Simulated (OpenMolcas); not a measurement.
# A workflow on [NH3]+ (SMILES [NH3+])

Aim: a single-point energy (UHF/3-21G), then the energy (CASSCF(3,3)/3-21G), then the energy (CASPT2(3,3)/3-21G), then the energy (SC-NEVPT2(3,3)/3-21G), then a single-point energy (MRCI(3,3)/3-21G) of [NH3]+. 

The calculation is run with OpenMolcas 26.06.

## (1) Starting point

The species is [NH3]+ (4 atoms), meant as a doublet with charge +1. SMILES: `[NH3+]`. The N1–H4 distance was set to 2.569 Å, away from the relaxed value. At this shape a bond of the SMILES string is far longer than usual.

Bond lengths: N1–H2 1.028 Å, N1–H3 1.028 Å. Angles: H2–N1–H3 120.0°.

## (2) The energy at UHF/3-21G (run 1)

struct.xyz

```xyz
4

N     -0.726581    -0.720671     1.152917
H     -0.216021    -0.958601     2.012547
H     -1.722181    -0.959371     1.063437
H      0.484620     0.479080    -0.769160
```

step1.inp

```
&GATEWAY
  BasLib=$CurrDir
  Coord=struct.xyz
  Basis=3-21G
  Group=NoSym

&SEWARD

&SCF
  UHF
  Charge=1
  Spin=2
  Scramble=0.25
  PrOrbitals=1 1
```

The basis set 3-21G is read from a file made from the Basis Set Exchange's data (not shown).

Command:

```bash
$ export MOLCAS_MEM=1860
$ pymolcas step1.inp > step1.log
```

Output:

```text
--- Start Module: gateway ---
[...]
--- Stop Module: gateway /rc=_RC_ALL_IS_WELL_ ---
--- Start Module: seward ---
[...]
      Basis functions           15
--- Stop Module: seward /rc=_RC_ALL_IS_WELL_ ---
--- Start Module: scf ---
[...]
       Convergence after  19 Iterations
[...]
::    Total SCF energy                                -55.4044784570
[...]
      Total spin, S                                     0.8952076506
[...]
      Total electronic charge=    9.000000
      Total            charge=    1.000000
[...]
      Dipole Moment (debye):
      Origin of the operator (angstrom)=   -0.6836   -0.6779    1.0847
                   X= -7.8478E-01               Y= -7.7184E-01               Z=  1.2460E+00           Total=  1.6626E+00
      Center of Charge (angstrom)
[...]
--- Stop Module: scf /rc=_RC_ALL_IS_WELL_ ---
[...]
```

Run time: 1.9 s. Hardware: 1 thread of Arm Neoverse V1, shared host; peak memory 0.37 GiB.

## (3) The energy at CASSCF(3,3)/3-21G (run 2)

struct.xyz is that of step 2.

step2.inp

```
* H3N CASSCF
>>> EXPORT MOLCAS_PRINT=2

&GATEWAY
  BasLib=$CurrDir
  Coord=struct.xyz
  Basis=3-21G
  Group=NoSym

&SEWARD

&RASSCF
  FileOrb=$CurrDir/step1.UnaOrb
  Spin=2
  Nactel=3 0 0
  Inactive=3
  Ras2=3
  OrbListing=Nothing
```

The basis set 3-21G is read from a file made from the Basis Set Exchange's data (not shown).

Command:

```bash
$ export MOLCAS_MEM=1860
$ pymolcas step2.inp > step2.log
```

Output:

```text
--- Start Module: gateway ---
[...]
--- Stop Module: gateway /rc=_RC_ALL_IS_WELL_ ---
--- Start Module: seward ---
[...]
      Basis functions           15
--- Stop Module: seward /rc=_RC_ALL_IS_WELL_ ---
--- Start Module: rasscf ---
[...]
      Number of active orbitals                  3
[...]
      Spin quantum number                      0.5
[...]
      Active orbitals                            3
[...]
      Number of CSFs                             8
[...]
      Number of root(s) required                 1
[...]
      Convergence after  7 iterations
[...]
      printout of CI-coefficients larger than  0.05 for root  1
      energy=     -55.405183
      conf/sym  111     Coeff  Weight
             1  2u0  -0.78600 0.61780
             4  udu   0.35974 0.12941
             6  uud   0.20770 0.04314
             8  0u2  -0.45788 0.20965
      Natural orbitals and occupation numbers for root  1
      sym 1:   1.408147   1.000000   0.591853
      ************************************************************************************************************************
      *                                                    Final results                                                     *
[...]
::    RASSCF root number  1 Total energy:    -55.40518259
[...]
      Total electronic charge=    9.000000
      Total            charge=    1.000000
[...]
      Dipole Moment (debye):
      Origin of the operator (angstrom)=   -0.6836   -0.6779    1.0847
                   X= -6.0906E-01               Y= -5.9774E-01               Z=  9.6719E-01           Total=  1.2898E+00
      Center of Charge (angstrom)
[...]
--- Stop Module: rasscf /rc=_RC_ALL_IS_WELL_ ---
[...]
```

Wall time 1.7 s (1 thread of Arm Neoverse V1, shared host); peak memory 0.37 GiB.

## (4) The energy at CASPT2(3,3)/3-21G (run 3)

struct.xyz is that of step 3.

step3.input

```
* H3N CASPT2
>>> EXPORT MOLCAS_PRINT=2

&GATEWAY
 BASLIB
 $CurrDir
 COORD
 struct.xyz
 BASIS
 3-21G
 GROUP
 NoSym

&SEWARD

&RASSCF
 FILEORB
 $CurrDir/step2.RasOrb
 SPIN
 2
 NACTEL
 3 0 0
 INACTIVE
 3
 RAS2
 3
 ORBLISTING
 Nothing

&CASPT2
 IMAGINARY
 0.1
 FROZEN
 1
```

The basis set 3-21G is read from a file made from the Basis Set Exchange's data (not shown).

Command:

```bash
$ export MOLCAS_MEM=1860
$ pymolcas step3.input > step3.log
```

Output:

```text
--- Start Module: gateway ---
[...]
--- Stop Module: gateway /rc=_RC_ALL_IS_WELL_ ---
[...]
      Basis functions           15
[...]
--- Start Module: rasscf ---
[...]
      Number of active orbitals                  3
[...]
      Spin quantum number                      0.5
[...]
      Active orbitals                            3
[...]
      Number of CSFs                             8
[...]
      Number of root(s) required                 1
[...]
      Convergence after  4 iterations
[...]
      printout of CI-coefficients larger than  0.05 for root  1
      energy=     -55.405183
      conf/sym  111     Coeff  Weight
             1  2u0  -0.78600 0.61780
             4  udu   0.35974 0.12941
             6  uud   0.20770 0.04314
             8  0u2  -0.45788 0.20965
      Natural orbitals and occupation numbers for root  1
      sym 1:   1.408147   1.000000   0.591853
      ************************************************************************************************************************
      *                                                    Final results                                                     *
[...]
::    RASSCF root number  1 Total energy:    -55.40518259
[...]
      Total electronic charge=    9.000000
      Total            charge=    1.000000
[...]
      Dipole Moment (debye):
      Origin of the operator (angstrom)=   -0.6836   -0.6779    1.0847
                   X= -6.0906E-01               Y= -5.9775E-01               Z=  9.6719E-01           Total=  1.2899E+00
      Center of Charge (angstrom)
[...]
--- Stop Module: rasscf /rc=_RC_ALL_IS_WELL_ ---
--- Start Module: caspt2 ---
[...]
      E2 (Variational):          -0.0684601987
      Total energy:             -55.4736427894
[...]
      Reference weight:           0.97859
[...]
::    CASPT2 Root  1     Total energy:    -55.47364279
[...]
--- Stop Module: caspt2 /rc=_RC_ALL_IS_WELL_ ---
[...]
```

It took 1.8 s on 1 thread of Arm Neoverse V1, shared host; peak memory 0.37 GiB.

## (5) The energy at SC-NEVPT2(3,3)/3-21G (run 4)

struct.xyz is that of step 4.

step4.inp

```
&GATEWAY
 BasLib=$CurrDir
 Coord=struct.xyz
 Basis=3-21G
 Group=NoSym

&SEWARD

&RASSCF
 FileOrb=$CurrDir/step2.RasOrb
 Spin=2
 Nactel=3 0 0
 Inactive=3
 Ras2=3
 OrbListing=Nothing

&CASPT2
 SC-NEVPT2
 Frozen=1
```

The basis set 3-21G is read from a file made from the Basis Set Exchange's data (not shown).

Command:

```bash
$ export MOLCAS_MEM=1860
$ pymolcas step4.inp > step4.log
```

Output:

```text
--- Start Module: gateway ---
[...]
--- Stop Module: gateway /rc=_RC_ALL_IS_WELL_ ---
[...]
      Basis functions           15
[...]
--- Start Module: rasscf ---
[...]
      Number of active orbitals                  3
[...]
      Spin quantum number                      0.5
[...]
      Active orbitals                            3
[...]
      Number of CSFs                             8
[...]
      Number of root(s) required                 1
[...]
      Convergence after  4 iterations
[...]
      printout of CI-coefficients larger than  0.05 for root  1
      energy=     -55.405183
      conf/sym  111     Coeff  Weight
             1  2u0  -0.78600 0.61780
             4  udu   0.35974 0.12941
             6  uud   0.20770 0.04314
             8  0u2  -0.45788 0.20965
      Natural orbitals and occupation numbers for root  1
      sym 1:   1.408147   1.000000   0.591853
      ************************************************************************************************************************
      *                                                    Final results                                                     *
[...]
::    RASSCF root number  1 Total energy:    -55.40518259
[...]
      Total electronic charge=    9.000000
      Total            charge=    1.000000
[...]
      Dipole Moment (debye):
      Origin of the operator (angstrom)=   -0.6836   -0.6779    1.0847
                   X= -6.0906E-01               Y= -5.9775E-01               Z=  9.6719E-01           Total=  1.2899E+00
      Center of Charge (angstrom)
[...]
--- Stop Module: rasscf /rc=_RC_ALL_IS_WELL_ ---
--- Start Module: caspt2 ---
[...]
      E2 (Variational):          -0.0662111725
[...]
      E2 (Variational):          -0.0660720524
      Total energy:             -55.4712546431
[...]
      Reference weight:           0.97995
[...]
::    SC-NEVPT2 Root  1     Total energy:    -55.47125464
[...]
```

It took 1.8 s on 1 thread of Arm Neoverse V1, shared host; peak memory 0.37 GiB.

## (6) A single-point energy at MRCI(3,3)/3-21G (run 5)

struct.xyz is that of step 5.

step5.input

```
&GATEWAY
BasLib=$CurrDir
Coord=struct.xyz
Basis=3-21G
Group=NoSym
&SEWARD
&RASSCF
FileOrb=$CurrDir/step2.RasOrb
Spin=2
Nactel=3 0 0
Inactive=3
Ras2=3
OrbListing=Nothing
&MOTRA
LumOrb
Frozen=1
&GUGA
Electrons=7
Spin=2
Inactive=2
Active=3
CIAll=1
&MRCI
SDCI
```

The basis set 3-21G is read from a file made from the Basis Set Exchange's data (not shown).

Command:

```bash
$ export MOLCAS_MEM=1860
$ pymolcas step5.input > step5.log
```

Output:

```text
--- Start Module: gateway ---
[...]
--- Stop Module: gateway /rc=_RC_ALL_IS_WELL_ ---
[...]
      Basis functions           15
[...]
      Number of active orbitals                  3
[...]
      Spin quantum number                      0.5
[...]
      Active orbitals                            3
[...]
      Number of CSFs                             8
[...]
      Number of root(s) required                 1
[...]
      Convergence after  4 iterations
[...]
      printout of CI-coefficients larger than  0.05 for root  1
      energy=     -55.405183
      conf/sym  111     Coeff  Weight
             1  2u0  -0.78600 0.61780
             4  udu   0.35974 0.12941
             6  uud   0.20770 0.04314
             8  0u2  -0.45788 0.20965
      Natural orbitals and occupation numbers for root  1
      sym 1:   1.408147   1.000000   0.591853
      ************************************************************************************************************************
      *                                                    Final results                                                     *
[...]
::    RASSCF root number  1 Total energy:    -55.40518259
[...]
      Dipole Moment (debye):
      Origin of the operator (angstrom)=   -0.6836   -0.6779    1.0847
                   X= -6.0906E-01               Y= -5.9775E-01               Z=  9.6719E-01           Total=  1.2899E+00
      Center of Charge (angstrom)
[...]
       (But an ACPF correction will be computed)
       USE THE DEFAULT ACPF G-VALUE GFAC=  0.28571428571428570
[...]
                      CI ENERGY:   -55.48543198
[...]
                ACPF CORRECTION:    -0.00194782
[...]
      Total electronic charge=    9.000000
      Total            charge=    1.000000
[...]
     ACPF CORRECTION:     -0.00194782
[...]
  CI State   1     Total energy:    -55.48543198     QDav:     -0.00275368     QACPF:     -0.00194782
[...]
```

It took 1.9 s on 1 thread of Arm Neoverse V1, shared host; peak memory 0.37 GiB.

## (7) Summary of results

```
                                            quantity         value
                      run 1, UHF/3-21G: total energy  -55.40448 Eh
run 1, UHF/3-21G: HOMO energy (highest over α and β)     -18.50 eV
 run 1, UHF/3-21G: LUMO energy (lowest over α and β)      -7.53 eV
                              run 1, UHF/3-21G: ⟨S²⟩         1.697
              run 2, CASSCF(3,3)/3-21G: total energy  -55.40518 Eh
              run 3, CASPT2(3,3)/3-21G: total energy  -55.47364 Eh
           run 4, SC-NEVPT2(3,3)/3-21G: total energy  -55.47125 Eh
                run 5, MRCI(3,3)/3-21G: total energy  -55.48543 Eh
```

**Reading.** ⟨S²⟩ (run 1, UHF/3-21G) is 1.70 where a pure doublet has 0.75: the reference is spin-contaminated. Mulliken charges (run 1, UHF/3-21G) run from -0.06 on N1 to +0.51 on H2. Mulliken charges (run 2, CASSCF(3,3)/3-21G) run from -0.09 on N1 to +0.51 on H2. Mulliken charges (run 5, MRCI(3,3)/3-21G) of the CASSCF density run from -0.09 on N1 to +0.51 on H2; they depend strongly on the basis.
